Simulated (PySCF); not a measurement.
The vertical singlet excitations below were computed for one of the candidates. Computed with TDDFT CAM-B3LYP/def2-SVPD, vertical, gas phase, core orbitals frozen in the response (PySCF 2.14.0, density-fitted response routines). Geometries: GFN2-xTB, one conformer each.

```tsv
state	E (eV)	f
S1	5.49	0.0010
S2	5.92	0.273
S3	6.03	0.0054
S4	6.47	0.017
S5	6.95	0.0099
S6	7.17	0.016
S7	7.27	0.013
S8	7.54	0.012
```

Orbital energies (eV): HOMO-3 -11.52, HOMO-2 -10.54, HOMO-1 -10.47, HOMO -7.51, LUMO 1.17, LUMO+1 1.29, LUMO+2 1.55.

Question: Which candidate is it? All have the formula C3H6S.
A. `C=CSC`
B. `CC(C)=S`
C. `C1CSC1`

Answer: A. Its S1, at 5.49 eV, is the highest among the candidates; the nearest of the others has S1 at 4.54 eV. S1 is HOMO→LUMO (78%). Löwdin shares by element: HOMO sulfur 50%, carbon 43%; LUMO sulfur 43%, hydrogen 16% or more, carbon 15% or more (atoms not listed hold the other 26%). At the same level the other candidates give, for their lowest levels:
- `C1CSC1`: 4.54 eV (f 0.000); 5.91 eV (f 0.031); 6.14 eV (f 0.002); 6.61 eV (f 0.043); 7.05 eV (f 0.041); T1 4.08 eV; HOMO -7.62, LUMO 0.87 eV
- `CC(C)=S`: 2.58 eV (f 0.000); 5.83 eV (f 0.282); 5.96 eV (f 0.069); 6.49 eV (f 0.000); 6.62 eV (f 0.013); T1 2.12 eV; HOMO -7.65, LUMO -0.82 eV

Conformer computed: `[CH2:1]=[CH:2][S:3][CH3:4]`: C1–C2–S3–C4 -1°.
Triplets come from the Tamm–Dancoff approximation.

Timing: 3 timed runs behind this (TDDFT CAM-B3LYP/def2-SVPD; inputs of 10 atoms) needed 8.5 to 14 s of wall time each, on one thread (processor not recorded).
